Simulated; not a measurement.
Geometry (Å), basis def2-TZVP:
```xyz
4

O      0.19450     0.00896     0.10087
H      0.10539     0.80522    -0.46974
H      0.12276    -0.82493    -0.41581
H     -0.43121     0.02792     0.85976
```

Output of a run of the program:

```
Functional definition: B3LYP
integrals: 0.00 GiB planned
283 factors; their error is unknown
mean field: 0.08 GiB planned
mean field evaluation 1: about -2073.1580 eV, gradient 1.0e2 eV
mean field evaluation 2: about -2056.9076 eV, gradient 1.3e2 eV
mean field evaluation 4: about -2088.1336 eV, gradient 2.2e-1 eV
mean field evaluation 8: about -2088.1329 eV, gradient 2.3e-3 eV
mean field -2088.13289166 eV, -76.7374683813 hartree, gradient 2.4e-5 eV, S^2 0.000000; 0 other end points of the search recorded, 0 dependent functions left out
the calculation of the forces begins
reference -2088.13300258 eV, -76.7374724574 hartree; 5, 5 occupied and 44, 44 virtual orbitals, 283 factors
relax step   1: F+E_penalty+E_count = -2088.16181637 eV  Δ(F+E_penalty+E_count) = +0.000e0 eV  max|allowed force component| = 2.007e-1 eV/Å  Δτ_max = 0.0000 Å  (22 SCF iters, accepted)
these checks for a lower state are left out or cut short: starts, cluster_reference, orbital_swaps, neighbouring_geometries, increment
integrals: 0.00 GiB planned
283 factors; their error is unknown
mean field: 0.08 GiB planned
mean field evaluation 16: about -2088.1342 eV, gradient 6.8e-5 eV
mean field -2088.13417298 eV, -76.7375154689 hartree, gradient 1.2e-5 eV, S^2 0.000000; 0 other end points of the search recorded, 0 dependent functions left out
the calculation of the forces begins
reference -2088.13428382 eV, -76.7375195421 hartree; 5, 5 occupied and 44, 44 virtual orbitals, 283 factors
relax step   2: F+E_penalty+E_count = -2088.16309559 eV  Δ(F+E_penalty+E_count) = -1.279e-3 eV  max|allowed force component| = 1.335e-1 eV/Å  Δτ_max = 0.0059 Å  (28 SCF iters, accepted)
these checks for a lower state are left out or cut short: starts, cluster_reference, orbital_swaps, neighbouring_geometries, increment
integrals: 0.00 GiB planned
283 factors; their error is unknown
mean field: 0.08 GiB planned
mean field -2088.13537364 eV, -76.7375595923 hartree, gradient 1.2e-5 eV, S^2 0.000000; 0 other end points of the search recorded, 0 dependent functions left out
the calculation of the forces begins
reference -2088.13548437 eV, -76.7375636616 hartree; 5, 5 occupied and 44, 44 virtual orbitals, 283 factors
relax step   3: F+E_penalty+E_count = -2088.16429059 eV  Δ(F+E_penalty+E_count) = -1.195e-3 eV  max|allowed force component| = 2.659e-2 eV/Å  Δτ_max = 0.0146 Å  (27 SCF iters, accepted)
these checks for a lower state are left out or cut short: starts, cluster_reference, orbital_swaps, neighbouring_geometries, increment
integrals: 0.00 GiB planned
283 factors; their error is unknown
mean field: 0.08 GiB planned
mean field evaluation 32: about -2088.1354 eV, gradient 1.2e-5 eV
mean field -2088.13540388 eV, -76.7375607037 hartree, gradient 1.2e-5 eV, S^2 0.000000; 0 other end points of the search recorded, 0 dependent functions left out
the calculation of the forces begins
reference -2088.13551455 eV, -76.7375647708 hartree; 5, 5 occupied and 44, 44 virtual orbitals, 283 factors
relax step   4: F+E_penalty+E_count = -2088.16432126 eV  Δ(F+E_penalty+E_count) = -3.066e-5 eV  max|allowed force component| = 1.913e-3 eV/Å  Δτ_max = 0.0008 Å  (28 SCF iters, accepted)
integrals: 0.00 GiB planned
283 factors; their error is unknown
mean field: 0.08 GiB planned
mean field -2088.13540388 eV, -76.7375607037 hartree, gradient 1.2e-5 eV, S^2 0.000000; 1 other end points of the search recorded, 0 dependent functions left out
the calculation of the forces begins
reference -2088.13551455 eV, -76.7375647708 hartree; 5, 5 occupied and 44, 44 virtual orbitals, 283 factors
Total energy: -2088.16443193 eV, -76.7386274646 hartree
Atom 0 at     0.175586     0.008571     0.092995 Å, force    -0.001125     0.000958     0.001207 eV/Å
Atom 1 at     0.112668     0.809868    -0.469687 Å, force     0.000898    -0.000626    -0.001628 eV/Å
Atom 2 at     0.130083    -0.829403    -0.415387 Å, force    -0.000461     0.001581     0.000742 eV/Å
Atom 3 at    -0.426897     0.028139     0.867155 Å, force     0.000688    -0.001913    -0.000321 eV/Å
Dipole moment:    -0.273400    -0.006620    -0.114204 e Å
```

Question: Write an input that produces this run.

Answer: This is not unique; one that fits is 
Input:
```yaml
crystal:
  periodic: [false, false, false]
  atoms:
    - {symbol: O, position_ang: [0.19449915, 0.00896022, 0.10087393]}
    - {symbol: H, position_ang: [0.10539094, 0.80522250, -0.46974498]}
    - {symbol: H, position_ang: [0.12276189, -0.82492617, -0.41581287]}
    - {symbol: H, position_ang: [-0.43121222, 0.02791763, 0.85976032]}
basis:
  gaussian:
    orbitals: def2-TZVP
hamiltonian:
  xc: b3lyp
  dispersion: d3bj
total_charge: 1
relax: {f_tol: 0.002, max_steps: 150}
```
